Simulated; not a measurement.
# C3H3NO (isoxazole) at HF/3-21G

Aim: the energy change on altering one bond length of C3H3NO (isoxazole) at HF/3-21G, from 2 runs. 

The results are computed with an electronic-structure code.

70 further runs of the same task are left out: 70 set aside as unsound or not needed.

### 1 The molecule

C3H3NO has 8 atoms, charge 0, and is taken as a singlet. As SMILES, `c1cnoc1`. Geometry: relaxed at PBE0-D4/def2-TZVP.

Bond lengths: C1–C2 1.416 Å, C2–N3 1.302 Å, N3–O4 1.373 Å, C1–C5 1.352 Å, O4–C5 1.333 Å, C1–H6 1.076 Å, C2–H7 1.080 Å, C5–H8 1.079 Å. Some angles: C1–C2–N3 112.0°, C2–C1–C5 102.7°, C2–N3–O4 105.7°, N3–O4–C5 109.2°, C1–C5–O4 110.4°, C1–C2–H7 129.0°, N3–C2–H7 119.0°, C2–C1–H6 128.9°, C5–C1–H6 128.4°, C1–C5–H8 133.5°.

### 2 A single-point energy at HF/3-21G

run.yaml

```yaml
crystal:
  periodic: [false, false, false]
  atoms:
    - {symbol: C, position_ang: [-0.448560, 0.323920, 0.550530]}
    - {symbol: C, position_ang: [0.930390, 0.004240, 0.565420]}
    - {symbol: "N", position_ang: [1.319760, -0.531700, -0.555820]}
    - {symbol: O, position_ang: [0.201800, -0.582400, -1.350410]}
    - {symbol: C, position_ang: [-0.833500, -0.073710, -0.683040]}
    - {symbol: H, position_ang: [-1.046700, 0.771910, 1.325180]}
    - {symbol: H, position_ang: [1.652480, 0.146850, 1.356160]}
    - {symbol: H, position_ang: [-1.775670, -0.059120, -1.208020]}
basis:
  gaussian:
    orbitals: 3-21G.json
total_charge: 0
hamiltonian:
  xc: hf
accuracy: high
output:
  orbitals: {seedname: orbitals}
```

The basis set 3-21G is read from a file made from the Basis Set Exchange's data (not shown).

On the command line:

```bash
dft run run.yaml --threads 1 --pin off --max-ram 3480MiB --events-out events.jsonl --progress --plain --runs-dir runs
```

Output:

```text
Warning: RAYON_NUM_THREADS=1 ignored (pool sized by the plan → 1); use --threads N
Functional definition: HF
  name "HF"
  exchange = exact_x
  correlation = 0
1231 factors; integrals over basis functions are off by at most 4.6e-9 eV
mean field evaluation 1: about -6616.0139 eV, gradient 2.2e1 eV
mean field evaluation 2: about -6616.5415 eV, gradient 2.2e1 eV
mean field evaluation 4: about -6617.9451 eV, gradient 3.5e0 eV
mean field evaluation 8: about -6617.9806 eV, gradient 3.1e-1 eV
mean field evaluation 16: about -6617.9814 eV, gradient 2.8e-8 eV
mean field -6617.98135575 eV, -243.2063289951 hartree, gradient 3.7e-8 eV, S^2 0.000000; 0 other end points of the search recorded, 0 dependent functions left out
reference -6617.98135575 eV, -243.2063289951 hartree; 18, 18 occupied and 33, 33 virtual orbitals, 1231 factors
Total energy: -6617.98135575 eV, -243.2063289951 hartree
```

It took 0.4 s on 1 thread of Intel Xeon 6975P-C (Granite Rapids), shared host; peak memory 0.13 GiB.

### 3 The distorted shape, same level

input.yaml

```yaml
basis:
  gaussian:
    orbitals: 3-21G.json
crystal:
  periodic: [false, false, false]
  atoms:
    - {symbol: C, position_ang: [-1.026220, 0.209834, -0.082049]}
    - {symbol: C, position_ang: [0.352730, -0.109846, -0.067159]}
    - {symbol: "N", position_ang: [0.742100, -0.645786, -1.188399]}
    - {symbol: O, position_ang: [-0.375860, -0.696486, -1.982989]}
    - {symbol: C, position_ang: [-1.411160, -0.187796, -1.315619]}
    - {symbol: H, position_ang: [-1.624360, 0.657824, 0.692601]}
    - {symbol: H, position_ang: [1.652480, 0.146850, 1.356160]}
    - {symbol: H, position_ang: [-2.353330, -0.173206, -1.840599]}
hamiltonian:
  xc: hf
accuracy: high
output: {orbitals: {seedname: orbitals}}
```

The basis set 3-21G is read from a file made from the Basis Set Exchange's data (not shown).

On the command line:

```bash
dft run input.yaml --threads 1 --pin off --max-ram 3480MiB --events-out events.jsonl --progress --plain --runs-dir runs
```

Output:

```text
Warning: RAYON_NUM_THREADS=1 ignored (pool sized by the plan → 1); use --threads N
[... 4 set-up lines as earlier in the session ...]
1229 factors; integrals over basis functions are off by at most 3.1e-9 eV
mean field evaluation 1: about -6611.3631 eV, gradient 2.2e1 eV
mean field evaluation 2: about -6611.9051 eV, gradient 2.2e1 eV
mean field evaluation 4: about -6613.5096 eV, gradient 3.6e0 eV
mean field evaluation 8: about -6613.5544 eV, gradient 3.8e-1 eV
mean field evaluation 16: about -6613.5555 eV, gradient 1.6e-6 eV
mean field -6613.55546695 eV, -243.0436805813 hartree, gradient 3.8e-8 eV, S^2 0.000000; 0 other end points of the search recorded, 0 dependent functions left out
reference -6613.55546695 eV, -243.0436805813 hartree; 18, 18 occupied and 33, 33 virtual orbitals, 1229 factors
Total energy: -6613.55546695 eV, -243.0436805813 hartree
```

Run time: 0.4 s. Hardware: 1 thread of Intel Xeon 6975P-C (Granite Rapids), shared host; peak memory 0.13 GiB.

### 4 Outcome

At HF/3-21G:

| quantity | value |
| --- | --- |
| first shape: total energy | -243.20633 Eh |
| first shape: HOMO energy | -10.31 eV |
| first shape: LUMO energy | 3.76 eV |
| first shape: HOMO–LUMO gap | 14.07 eV |
| distorted shape: total energy | -243.04368 Eh |
| distorted shape: HOMO energy | -10.50 eV |
| distorted shape: LUMO energy | 1.35 eV |
| distorted shape: HOMO–LUMO gap | 11.85 eV |
| energy change with the C2–H7 bond stretched from 1.080 to 1.944 Å | 4.426 eV |

What this shows: With the C2–H7 bond stretched from 1.080 to 1.944 Å the energy rises by 4.43 eV (102 kcal/mol). The first shape isn't relaxed at this level, so the change isn't measured from a minimum. A restricted reference can't describe the breaking bond well at this length.
